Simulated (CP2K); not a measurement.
# C5H5F (SMILES FC1=CC=CC1): GFN1-xTB

What is the vertical electron affinity of C5H5F at GFN1-xTB? Input form: an ASE script.

Program for the calculation: CP2K 2026.2.

5 further runs of the same task are left out: 3 that didn't finish, 2 set aside as unsound or not needed.

## 1. Starting point

The species is C5H5F (11 atoms), meant as a singlet with charge 0. As SMILES, `FC1=CC=CC1`. Geometry: a rough force-field guess.

Bond lengths: F1–C2 1.373 Å, C2–C3 1.328 Å, C3–C4 1.349 Å, C4–C5 1.374 Å, C2–C6 1.502 Å, C5–C6 1.503 Å, C3–H7 1.125 Å, C4–H8 1.086 Å, C5–H9 1.099 Å, C6–H10 1.085 Å, C6–H11 1.079 Å. Some angles: F1–C2–C3 122.7°, F1–C2–C6 127.0°, C3–C2–C6 110.2°, C2–C3–C4 110.7°, C3–C4–C5 110.6°, C4–C5–C6 108.0°, C2–C6–C5 100.2°, C2–C3–H7 123.7°, C4–C3–H7 125.4°, C3–C4–H8 126.9°.

## 2. Energy and gradient at GFN1-xTB

calc.py

```python
import numpy as np
from ase import Atoms
from ase.calculators.cp2k import CP2K

atoms = Atoms(['F', 'C', 'C', 'C', 'C', 'C', 'H', 'H', 'H', 'H', 'H'],
              positions=[(2.144000, 0.206900, -1.285900),
                         (0.982900, 0.060900, -0.566900),
                         (0.829700, -0.869600, 0.368100),
                         (-0.384000, -0.766800, 0.948700),
                         (-1.134100, 0.206400, 0.333900),
                         (-0.270400, 0.878100, -0.696700),
                         (1.644500, -1.578900, 0.681600),
                         (-0.786400, -1.399800, 1.734700),
                         (-2.145600, 0.527100, 0.618700),
                         (-0.096000, 1.919400, -0.445000),
                         (-0.719000, 0.759300, -1.670600)])
atoms.set_cell([20.3, 19.5, 19.4])
atoms.center()
cp2k_input = """
&FORCE_EVAL
  METHOD QS
  &DFT
    # Quickstep
    &QS
      METHOD XTB
      EPS_DEFAULT 1.0E-10
      &XTB
        GFN_TYPE TBLITE
        &TBLITE
          METHOD GFN1
        &END TBLITE
        CHECK_ATOMIC_CHARGES F
      &END XTB
    &END QS
    # cluster boundary conditions
    &POISSON
      PERIODIC NONE
      POISSON_SOLVER ANALYTIC
    &END POISSON
    &SCF
      SCF_GUESS ATOMIC
      EPS_SCF 1.0E-07
      MAX_SCF 150
      ADDED_MOS 8
      &DIAGONALIZATION
        ALGORITHM STANDARD
      &END DIAGONALIZATION
      &MIXING
        METHOD DIRECT_P_MIXING
        ALPHA 0.4
      &END MIXING
    &END SCF
    # extra output
    &PRINT
      &MOMENTS
        PERIODIC F
        REFERENCE COM
        MAX_MOMENT 1
      &END MOMENTS
      &MO ON
        ENERGIES T
        OCCUPATION_NUMBERS T
        NDIGITS 6
        &EACH
          QS_SCF 0
        &END EACH
        ADD_LAST NUMERIC
      &END MO
      &HIRSHFELD OFF
      &END HIRSHFELD
    &END PRINT
  &END DFT
  &SUBSYS
  &END SUBSYS
&END FORCE_EVAL
"""
calculator = CP2K(command="cp2k.psmp -s", label="calc", inp=cp2k_input, basis_set=None, basis_set_file=None, potential_file=None, pseudo_potential=None, xc=None, cutoff=None, max_scf=None, charge=None, uks=False,
            force_eval_method=None, print_level="LOW", poisson_solver=None, stress_tensor=False)
atoms.calc = calculator
print("E / eV:", round(atoms.get_potential_energy(), 6))
forces = atoms.get_forces()
print(np.array2string(forces, precision=5, suppress_small=True))
print("largest force / (eV/A): %.4f" % np.linalg.norm(forces, axis=1).max())
```

Launch:

```bash
$ OMP_NUM_THREADS=1 python calc.py
```

The log of the run:

```text
E / eV: -499.336633
[[-1.56254  0.18495  0.56969]
 [ 1.22163  0.5933  -1.18   ]
 [ 4.89806 -1.87116 -0.32274]
 [-4.81773  0.80791  1.17126]
 [ 0.23812 -0.36508  0.96351]
 [ 0.25663 -0.46308  0.24877]
 [-0.94544  0.6964  -0.37223]
 [ 0.21159  0.02486 -0.04878]
 [ 0.61362 -0.13306 -0.32417]
 [-0.04627  0.24135 -0.20422]
 [-0.06767  0.28362 -0.50111]]
largest force / (eV/A): 5.2532
```

calc.out:

```text
CP2K| version string:                                       CP2K version 2026.2
 CP2K| Input file name                                                  calc.inp

 GLOBAL| Basis set file name                                           BASIS_SET
 GLOBAL| Potential file name                                           POTENTIAL
 GLOBAL| Coordinate file name                                      __STD_INPUT__
 GLOBAL| Method name                                                        CP2K
 GLOBAL| Project name                                                       calc
 GLOBAL| Run type                                                   ENERGY_FORCE
 GLOBAL| FFT library                                                       FFTW3
 GLOBAL| Diagonalization library                                       ScaLAPACK
 GLOBAL| Global print level                                                  LOW
 GLOBAL| Total number of message passing processes                             1
 GLOBAL| Number of threads for this process                                    1
 GLOBAL| CPU model name                                                  UNKNOWN

 GENERATE|  Preliminary Number of Bonds generated:                             0
 GENERATE|  Achieved consistency in connectivity generation.

 *** WARNING in qs_kind_types.F:2330 :: Information provided in the input ***
 *** file regarding BASIS for KIND <F> will be ignored!                   ***

 *** WARNING in qs_kind_types.F:2330 :: Information provided in the input ***
 *** file regarding BASIS for KIND <C> will be ignored!                   ***

 *** WARNING in qs_kind_types.F:2330 :: Information provided in the input ***
 *** file regarding BASIS for KIND <H> will be ignored!                   ***

                  #####   #####        #     #   #     #       #
                 #     # #     #      #    ##### #     #   # #####  ####
                 #     # #           #       #   ###   #       #   #    #
                 #     #  #####     #        #   #  #  #   #   #   ######
                 #   # #       #   #         #   #   # #   #   #   #
                 #    #  #     #  #          #   #  #  # # #   #    #   #
                  #### #  #####  #           #   ###   ##  #   #     ###

                                   GFN1-xTB
                                 Version 0.0

 TOTAL NUMBERS AND MAXIMUM NUMBERS

  Total number of            - Atomic kinds:                                   3
                             - Atoms:                                         11
                             - Shell sets:                                    22
                             - Shells:                                        22
                             - Primitive Cartesian functions:                127
                             - Cartesian basis functions:                     34
                             - Spherical basis functions:                     34

  Maximum angular momentum of the orbital basis functions:                     1

 SCF PARAMETERS         Density guess:                                    ATOMIC
                        --------------------------------------------------------
                        max_scf:                                             150
                        max_scf_history:                                       0
                        max_diis:                                              4
                        --------------------------------------------------------
                        eps_scf:                                        1.00E-07
                        eps_scf_history:                                0.00E+00
                        eps_diis:                                       1.00E-01
                        eps_eigval:                                     1.00E-05
                        --------------------------------------------------------
                        level_shift [a.u.]:                             0.000000
                        added MOs                                        18    0
                        --------------------------------------------------------
                        Mixing method:                           DIRECT_P_MIXING
                        --------------------------------------------------------
                        Smear method:                                FERMI_DIRAC
                        Electronic temperature [K]:                        300.0
                        Electronic temperature [a.u.]:                  9.50E-04
                        Accuracy threshold:                             1.00E-06
                        --------------------------------------------------------
                        No outer SCF

 Extrapolation method: initial_guess

 Number of electrons:                                                         32
 Number of occupied orbitals:                                                 16
 Number of molecular orbitals:                                                34

 Number of orbital functions:                                                 34
 Number of independent orbital functions:                                     34

 SCF WAVEFUNCTION OPTIMIZATION

  Step     Update method      Time    Convergence         Total energy    Change
  ------------------------------------------------------------------------------
     1 TBLite/Diag 0.40E+00    0.0     0.40075983       -18.2040116450 -1.82E+01
     2 TBLite/Diag 0.40E+00    0.0     0.44091422       -18.3133256342 -1.09E-01
     3 TBLite/Diag 0.40E+00    0.0     0.14029658       -18.3501391155 -3.68E-02
     4 TBLite/Diag 0.40E+00    0.0     0.01102555       -18.3502772805 -1.38E-04
     5 TBLite/Diag 0.40E+00    0.0     0.00141064       -18.3502836200 -6.34E-06
     6 TBLite/Diag 0.40E+00    0.0     0.00062231       -18.3502843873 -7.67E-07
     7 TBLite/Diag 0.40E+00    0.0     0.00009714       -18.3502844005 -1.32E-08
     8 TBLite/Diag 0.40E+00    0.0     0.00003595       -18.3502844016 -1.11E-09
     9 TBLite/Diag 0.40E+00    0.0     0.00001557       -18.3502844018 -2.04E-10
    10 TBLite/Diag 0.40E+00    0.0     0.00000374       -18.3502844019 -3.38E-11
    11 TBLite/Diag 0.40E+00    0.0     0.00000081       -18.3502844019 -1.03E-12
    12 TBLite/Diag 0.40E+00    0.0     0.00000002       -18.3502844019  1.78E-14

  *** SCF run converged in    12 steps ***

  Core Hamiltonian energy:                                    -18.60675155846328
  Repulsive potential energy:                                   0.24203925731396
  Electrostatic energy:                                         0.01809916744558
  Self-consistent dispersion energy:                            0.00000000000000
  Non-self consistent dispersion energy:                       -0.00367126815923
  Correction for halogen bonding:                               0.00000000000000
  Electronic entropic energy:                                  -0.00000000000000
  Fermi energy:                                                -0.32117496131117

  Total energy:                                               -18.35028440186296
  Total energy (extrapolated to T->0):                        -18.35028440186296

 TB_DIPOLE| Dipole type                                             non-periodic
 TB_DIPOLE| Ref. Point [Bohr]      20.05646574      18.06405660      17.84608617
 TB_DIPOLE| Moment [a.u.]          -0.69812851       0.12451286       0.24900314
 TB_DIPOLE| Moment [Debye]         -1.77446550       0.31648009       0.63290279
 TB_DIPOLE| Derivative [a.u.]       0.00000000       0.00000000       0.00000000

 MO| EIGENVALUES AND OCCUPATION NUMBERS
 MO|
 MO|  Index      Eigenvalue [a.u.]        Eigenvalue [eV]             Occupation
 MO|      1              -0.848453             -23.087589               2.000000
 MO|      2              -0.693152             -18.861632               2.000000
 MO|      3              -0.658105             -17.907957               2.000000
 MO|      4              -0.645715             -17.570811               2.000000
 MO|      5              -0.609783             -16.593031               2.000000
 MO|      6              -0.601408             -16.365152               2.000000
 MO|      7              -0.588759             -16.020936               2.000000
 MO|      8              -0.579107             -15.758305               2.000000
 MO|      9              -0.549701             -14.958134               2.000000
 MO|     10              -0.547144             -14.888557               2.000000
 MO|     11              -0.534475             -14.543794               2.000000
 MO|     12              -0.503456             -13.699742               2.000000
 MO|     13              -0.500102             -13.608454               2.000000
 MO|     14              -0.485767             -13.218387               2.000000
 MO|     15              -0.483732             -13.163017               2.000000
 MO|     16              -0.408862             -11.125692               2.000000
 MO|     17              -0.288907              -7.861571               0.000000
 MO|     18              -0.177369              -4.826465               0.000000
 MO|     19              -0.135791              -3.695048               0.000000
 MO|     20              -0.102347              -2.784996               0.000000
 MO|     21              -0.099455              -2.706316               0.000000
 MO|     22              -0.085837              -2.335748               0.000000
 MO|     23              -0.083765              -2.279363               0.000000
 MO|     24              -0.046098              -1.254379               0.000000
 MO|     25               0.072459               1.971711               0.000000
 MO|     26               0.134608               3.662877               0.000000
 MO|     27               0.202338               5.505895               0.000000
 MO|     28               0.289114               7.867185               0.000000
 MO|     29               0.303355               8.254700               0.000000
 MO|     30               0.306356               8.336367               0.000000
 MO|     31               0.378382              10.296289               0.000000
 MO|     32               0.445150              12.113147               0.000000
 MO|     33               0.507227              13.802355               0.000000
 MO|     34               0.726277              19.763012               0.000000
 MO| Sum:                                                              32.000000
 MO| E(Fermi):           -0.321175 a.u.         -8.739615 eV
 MO| Band gap:            0.119954 a.u.          3.264120 eV

 ENERGY| Total FORCE_EVAL ( QS ) energy [hartree]            -18.350284401862965

 -------------------------------------------------------------------------------
 -                                                                             -
 -                                T I M I N G                                  -
 -                                                                             -
 -------------------------------------------------------------------------------
 SUBROUTINE                       CALLS  ASD         SELF TIME        TOTAL TIME
                                MAXIMUM       AVERAGE  MAXIMUM  AVERAGE  MAXIMUM
 CP2K                                 1  1.0    0.030    0.030    0.070    0.070
 qs_forces                            1  2.0    0.000    0.000    0.028    0.028
 qs_energies                          1  3.0    0.000    0.000    0.023    0.023
 scf_env_do_scf                       1  4.0    0.000    0.000    0.019    0.019
 scf_env_do_scf_inner_loop           12  5.0    0.001    0.001    0.019    0.019
 qs_scf_new_mos                      12  6.0    0.000    0.000    0.016    0.016
 cp_dbcsr_plus_fm_fm_t               14  7.9    0.000    0.000    0.009    0.009
 calculate_dm_sparse                 13  7.0    0.000    0.000    0.009    0.009
 dbcsr_multiply_generic              14  8.9    0.000    0.000    0.007    0.007
 read_input                           1  2.0    0.004    0.004    0.007    0.007
 qs_init_subsys                       1  2.0    0.001    0.001    0.004    0.004
 make_m2s                            28  9.9    0.000    0.000    0.003    0.003
 copy_dbcsr_to_fm                    25  7.4    0.000    0.000    0.003    0.003
 eigensolver                         13  7.0    0.001    0.001    0.003    0.003
 build_tblite_matrices                2  4.0    0.002    0.002    0.003    0.003
 -------------------------------------------------------------------------------

 -------------------------------------------------------------------------------
```

Wall time 0.82 s (1 thread of Arm Neoverse V1, shared host).

[end of part 1 of 2]
